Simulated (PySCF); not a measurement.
Oxalyl fluoride, C2F2O2.
InChI=1S/C2F2O2/c3-1(5)2(4)6

Torsions of this conformer, `[O:1]=[C:2]([F:3])[C:4](=[O:5])[F:6]`: O1–C2–C4–O5 -179°.

The closed-shell ground state was solved at several levels (PySCF, density fitting, gas phase, non-relativistic). One conformer (not necessarily the lowest) at the PBE0-D3(BJ)/def2-SVP geometry, without solvent, vibrations or thermal averaging. The dipole stays under 0.02 D at every level.

```json
{"level": "PBE/def2-SVPD", "basis functions": "132", "total energy (Eh)": "-425.6335", "HOMO (eV)": "-8.04", "LUMO (eV)": "-4.44", "gap (eV)": "3.60"}
{"level": "PBE0/def2-SVPD", "basis functions": "132", "total energy (Eh)": "-425.6141", "HOMO (eV)": "-9.83", "LUMO (eV)": "-3.44", "gap (eV)": "6.39"}
{"level": "BHandHLYP/def2-SVPD", "basis functions": "132", "total energy (Eh)": "-425.8430", "HOMO (eV)": "-11.61", "LUMO (eV)": "-2.33", "gap (eV)": "9.28"}
{"level": "LDA/def2-SVPD", "basis functions": "132", "total energy (Eh)": "-423.0708", "HOMO (eV)": "-8.27", "LUMO (eV)": "-4.75", "gap (eV)": "3.52"}
{"level": "B3LYP/def2-SVPD", "basis functions": "132", "total energy (Eh)": "-426.0427", "HOMO (eV)": "-9.58", "LUMO (eV)": "-3.72", "gap (eV)": "5.86"}
```

**Question.** Estimate the row for HF/def2-SVPD, a basis of 132 functions; the other rows only guide the guess.

**Answer.** Total energy -424.0205 Eh, HOMO -14.39 eV, LUMO 0.71 eV, gap 15.10 eV.

**Question.** Over all these levels, which gives the widest orbital gap and which the narrowest?

**Answer.** HF/def2-SVPD (Hartree–Fock, all exact exchange) has the widest, 15.10 eV, and LDA/def2-SVPD (LDA) the narrowest, 3.52 eV. From the narrowest to the widest the HOMO moves by -6.12 eV and the LUMO by +5.46 eV.

**Question.** In the def2-SVPD basis, how does the gap go with the fixed share of exact exchange?

**Answer.** LDA (0 %) 3.52 eV; PBE (0 %) 3.60 eV; B3LYP (20 %) 5.86 eV; PBE0 (25 %) 6.39 eV; BHandHLYP (50 %) 9.28 eV; HF (100 %) 15.10 eV. Each rise in the share widens the gap here.

Wall-clock times with 6 atoms in the input: TDDFT HF/def2-SVPD, 4.5 s; TDDFT LDA/def2-SVPD, 18 s; TDDFT PBE0/def2-SVPD, 19 s; TDDFT BHandHLYP/def2-SVPD, 19 s; TDDFT B3LYP/def2-SVPD, 19 s; TDDFT PBE/def2-SVPD, 27 s. They ran on one thread of Intel Xeon Platinum 8375C. This isn't a like-for-like benchmark. The hosts were shared, so the times are rough.
